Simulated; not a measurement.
**A barrier at the coupled-cluster level**

Start structure (C₂H₄FO, doublet), relaxed at PBE0-D4/def2-TZVP:

| atom | x (Å) | y (Å) | z (Å) |
| --- | --- | --- | --- |
| C1 | -1.2521 | -0.6932 | -0.6091 |
| O2 | -1.8873 | -1.3733 | 0.1441 |
| C3 | 1.1539 | 0.6059 | 0.6545 |
| F4 | 1.4532 | 1.2123 | -0.4918 |
| H5 | -0.4246 | -1.1046 | -1.2208 |
| H6 | -1.4657 | 0.3843 | -0.7547 |
| H7 | 1.7573 | -0.2613 | 0.8870 |
| H8 | 0.6652 | 1.2299 | 1.3908 |

The step: CH₂F ([CH2][F]) + CH₂O ([CH2][O]) → C₂H₄FO ([O][CH2][CH2][F]); bonds formed: C1–C3. Program: an electronic-structure code. Basis: def2-TZVPP and def2-QZVPP. Cores are frozen in the correlated methods; orbitals are unrestricted. Extrapolation: Hartree–Fock as exp(−7.88 √X), correlation as X^−2.97. Energies below are by CCSD(T) at an estimated basis limit (MP2 extrapolated from triple and quadruple zeta, plus CCSD(T) − MP2 in triple zeta).

(1) What are the electronic barrier and the energy of the step, from the start structure to the end structure? (An estimate is asked for; the value comes from the calculation.)

No T1 diagnostic of these runs exceeds 0.026. ⟨S²⟩ of the unrestricted Hartree–Fock references: 0.76 to 0.89 (a pure state has 0.75). The unrestricted reference is spin-contaminated, which hurts MP2 most.

Results:

(1) The calculation gives: Barrier 0.199 eV; step energy -0.592 eV (downhill); reverse barrier, their difference, 0.791 eV. Barrier and step energy count from the start structure, the reverse barrier from the end structure.

The saddle point: One imaginary mode of 217i cm⁻¹.
| pair | start (Å) | saddle (Å) | end (Å) |
| --- | --- | --- | --- |
| C1–C3 | 3.01 | 2.25 | 1.52 |

Zero-point energy (harmonic, PBE0-D4): ZPE is 1.435 eV at the start and 1.497 eV at the saddle, so the barrier goes from 0.199 to 0.261 eV.

Labels in which every atom is bracketed show which atoms are joined, not bond orders.

For scale, one of the runs: CCSD(T)/def2-TZVPP, 180 basis functions (an equivalent command: `dft run in.yaml --threads 4`). Time: 91 s of wall clock on 4 CPU threads; the host was shared. Peak host memory: 5 GiB.
